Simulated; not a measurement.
Compare A (`CC(C)(N)F`) with its isomer B (`CN(C)CF`).

Calculated with an electronic-structure code (gas phase, PBE0-D4/def2-TZVP geometries, no zero-point term in ΔE). CCSD(T)/CBS is the MP2 limit (def2-TZVPP, def2-QZVPP) plus CCSD(T) − MP2 in def2-TZVPP, frozen cores. Functionals use def2-TZVPP. B3LYP here is the variant with VWN-RPA as its local correlation; programs differ in this. Each species was taken in one conformer, which may not be the lowest.

Question: Which isomer does CCSD(T)/CBS put lower? Give the gap. (Best estimate.)

Answer: The calculation gave: A, by 73.6 kJ/mol.

Question: Give E(B) − E(A) in kJ/mol with PBE0-D4, B3LYP-D4, CCSD/def2-TZVPP, B2PLYP, HF/def2-TZVPP, CCSD(T)/def2-SVP, ωB97M-V. (Estimate.)

Answer: the program gave: PBE0-D4 69.1, B3LYP-D4 63.9, CCSD/def2-TZVPP 68.8, B2PLYP 66.4, HF/def2-TZVPP 64.8, CCSD(T)/def2-SVP 61.7, ωB97M-V 73.5. None reverses the order clearly.

Question: Does the order hold for the free energy at 298.15 K (harmonic terms from PBE0-D4)? (Best estimate.)

Answer: the program gave: Yes: G(B) − G(A) = +77.2 kJ/mol, for one conformer each.

Largest T1 diagnostic: 0.011.

From BLYP to BHLYP (50 % exact exchange), in def2-TZVPP and without D4, E(B) − E(A) moves by +7.7 kJ/mol. Leaving LDA and LC-ωPBE aside and taking each functional with its dispersion term where it has one, the values, not all of them listed here, spread over 16.0 kJ/mol, from BLYP-D4 to B97M-V. LDA lies +6.7 kJ/mol from PBE without D4.

Wall times of runs on species here (13 atoms): BLYP-D4/def2-TZVPP single point (2 runs), 1.9 to 2 s each; B3LYP-D4/def2-TZVPP single point (2 runs), 3.7 to 4.2 s each; PBE0-D4/def2-TZVP relaxation (2 runs), 17 to 18 s each; CCSD(T)/def2-TZVPP single point (2 runs), 2.7 to 3 min each. They ran on 4 threads of AMD EPYC 7B13 or Arm Neoverse V2. The hosts were shared with other jobs. The program was a development build.
